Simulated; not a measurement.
in.yaml

```yaml
crystal:
  periodic: [false, false, false]
  atoms:
    - {symbol: P, position_ang: [0.000000, -0.060165, 0.033249]}
    - {symbol: H, position_ang: [0.000000, 1.224745, -2.294688]}
    - {symbol: H, position_ang: [0.000000, 0.624100, 1.272967]}
basis:
  gaussian: {orbitals: cc-pVDZ}
total_charge: 1
magnetization: {spin_polarized: false, initial_magnetization: 2}
correlation: {method: fic_mrcisd_q_relaxed, electrons: all, active_space: {window: {electrons: 12, orbitals: 7}, states: [{multiplicity: 3, weights: [1, 0.5, 1, 0.5]}], root: 1}}
```

```sh
$ dft run in.yaml --threads 1 --pin off --events-out ev --progress --plain --max-ram 2393MiB
```

Output:

```
486 factors; integrals over basis functions are off by at most 1.4e-7 eV
mean field evaluation 1: about -9288.3705 eV, gradient 9.0e0 eV
mean field evaluation 2: about -9288.3715 eV, gradient 9.0e0 eV
mean field evaluation 4: about -9290.3018 eV, gradient 3.5e0 eV
mean field evaluation 8: about -9290.7482 eV, gradient 3.7e-1 eV
mean field evaluation 16: about -9290.4038 eV, gradient 1.7e-1 eV
mean field evaluation 32: about -9290.5681 eV, gradient 1.4e0 eV
mean field -9290.75349418 eV, -341.4288934121 hartree, gradient 1.3e-6 eV, S^2 2.000000; 7 other end points of the search recorded, 0 dependent functions left out
reference -9290.75349418 eV, -341.4288934121 hartree; 9, 7 occupied and 19, 21 virtual orbitals, 486 factors
state -9289.79534891 eV, -341.3936822230 hartree
state -9286.16589236 eV, -341.2603021548 hartree
state -9285.53553599 eV, -341.2371369855 hartree
state -9278.13704237 eV, -340.9652473601 hartree
contracted CI cycle   1: correlation 0.00000000 eV, 0.0000000000 hartree, residual 1.42e1 eV
contracted CI cycle   2: correlation -3.31426142 eV, -0.1217968607 hartree, residual 3.30e0 eV
contracted CI cycle   3: correlation -3.54503246 eV, -0.1302775399 hartree, residual 1.27e0 eV
contracted CI cycle   4: correlation -3.58147345 eV, -0.1316167217 hartree, residual 5.48e-1 eV
...
contracted CI cycle 291: correlation 7.27694828 eV, 0.2674229168 hartree, residual 1.87e1 eV
contracted CI cycle 292: correlation -6.44000875 eV, -0.2366659563 hartree, residual 4.41e0 eV
contracted CI cycle 293: correlation 7.27694828 eV, 0.2674229168 hartree, residual 1.87e1 eV
contracted CI cycle 294: correlation -6.44000875 eV, -0.2366659563 hartree, residual 4.41e0 eV
contracted CI cycle 295: correlation 7.27694828 eV, 0.2674229168 hartree, residual 1.87e1 eV
contracted CI cycle 296: correlation -6.44000875 eV, -0.2366659563 hartree, residual 4.41e0 eV
contracted CI cycle 297: correlation 7.27694828 eV, 0.2674229168 hartree, residual 1.87e1 eV
contracted CI cycle 298: correlation -6.44000875 eV, -0.2366659563 hartree, residual 4.41e0 eV
contracted CI cycle 299: correlation 7.27694828 eV, 0.2674229168 hartree, residual 1.87e1 eV
contracted CI cycle 300: correlation -6.44000875 eV, -0.2366659563 hartree, residual 4.41e0 eV
state -9278.13704237 eV, -340.9652473601 hartree; corrected -9291.08558462 eV, -341.4410975108 hartree
WARN: 3 active orbitals are nearly empty or full. The corrections depend on them more than the energy does, and are more stable in an active space without them
WARN: the results are in doubt because the state at -9278.13704237 eV, -340.9652473601 hartree has the weight 0.49 in contracted CI; more orbitals belong in the active space
WARN: the results are in doubt because the states' residual is 4.4e0 eV, above 2.0e-3 eV
Total energy: -9293.80689380 eV, -341.5411037784 hartree
In doubt: the state at -9278.13704237 eV, -340.9652473601 hartree has the weight 0.49 in contracted CI; more orbitals belong in the active space
In doubt: the states' residual is 4.4e0 eV, above 2.0e-3 eV
```

The run gave no result to rely on (not converged).

Ran on 1 thread of Arm Neoverse V2, shared host: 14 s wall, 0.14 GiB peak host memory.
